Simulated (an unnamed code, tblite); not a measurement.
Species of one formula, C₂H₇Al (singlet), each relaxed with r2SCAN-D4/def2-TZVP in the unnamed code.

The xTB rows come from tblite. Correlated methods freeze 7 core orbitals.

Other spin states weren't relaxed.

A: AlMe2H (C₂H₇Al)

Cartesian coordinates in Å:
```
Al -0.683 0.118 0.318
C 0.937 0.197 1.408
C -0.540 -0.263 -1.593
H 1.593 1.009 1.071
H 1.527 -0.721 1.309
H 0.744 0.354 2.472
H -0.150 -1.274 -1.758
H 0.172 0.412 -2.082
H -1.489 -0.190 -2.129
H -2.112 0.358 0.984
```

B: AlH2Et (C2H7Al)

Cartesian coordinates in Å:
```
Al -0.575 -0.308 1.522
C -0.318 -0.511 -0.410
C 0.651 0.569 -0.936
H 0.495 -0.907 2.536
H -1.794 0.534 2.100
H -1.270 -0.438 -0.945
H 0.090 -1.502 -0.640
H 0.825 0.472 -2.012
H 0.266 1.580 -0.767
H 1.630 0.510 -0.449
```

Problem. Estimate which lies lowest at each level, and how far above it the others are (kJ/mol).

Solution. 
| level | A | B |
| --- | --- | --- |
| GFN1-xTB | 11.4 | 0.0 |
| GFN2-xTB | 18.2 | 0.0 |
| HF/def2-TZVP | 0.0 | 56.4 |
| HF/def2-TZVPP | 0.0 | 57.4 |
| PBE-D4/def2-SVP | 0.0 | 56.6 |
| PBE-D4/def2-TZVP | 0.0 | 64.2 |
| BLYP-D4/def2-TZVP | 0.0 | 62.9 |
| r2SCAN-D4/def2-TZVP | 0.0 | 69.2 |
| B97M-V/def2-TZVP | 0.0 | 61.1 |
| r2SCANh-D4/def2-TZVP | 0.0 | 68.5 |
| PBE0-D4/def2-SVP | 0.0 | 57.1 |
| PBE0-D4/def2-TZVP | 0.0 | 63.5 |
| MP2/def2-TZVP | 0.0 | 64.7 |
| MP2/def2-TZVPP | 0.0 | 65.7 |
| CCSD/def2-TZVPP | 0.0 | 62.6 |
| CCSD(T)/def2-TZVPP | 0.0 | 63.2 |
Point groups (tolerance 0.1 Å): A C2, B not assigned.

Cost (inputs of 10 atoms), wall time on Arm Neoverse V1: CCSD(T)/def2-TZVPP single point in the unnamed code (2 runs), 44 s each on 2 threads. Each time covers all that its run computed. The hosts were shared, and the unnamed code was a development build.
